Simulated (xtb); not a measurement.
N2O, charge -1, doublet, geometry from GFN2-xTB of the parent state (a state made from the parent by changing its charge; the spin is typed, not shown lowest). The linear geometry of the neutral molecule is kept. The extra electron is spread evenly over a degenerate π* pair at +2.7 eV, so it is not bound here: only the small atom-centred basis holds it on the molecule.

xtb was given this input:
```
$ xtb mol.xyz --gfn 1 --chrg -1 --uhf 1 --json

# file mol.xyz
3

N     -0.00000000    -0.00000000    -1.17224503
N     -0.00000000    -0.00000000    -0.06654726
O      0.00000000     0.00000000     1.08394325
```

Problem. Predict the Mulliken partial charges in atom order from GFN1-xTB in xtb.

Solution. N1 -0.69, N2 0.31, O3 -0.63

Problem. Give the total energy at the level GFN1-xTB.

Solution. -11.0831 Eh
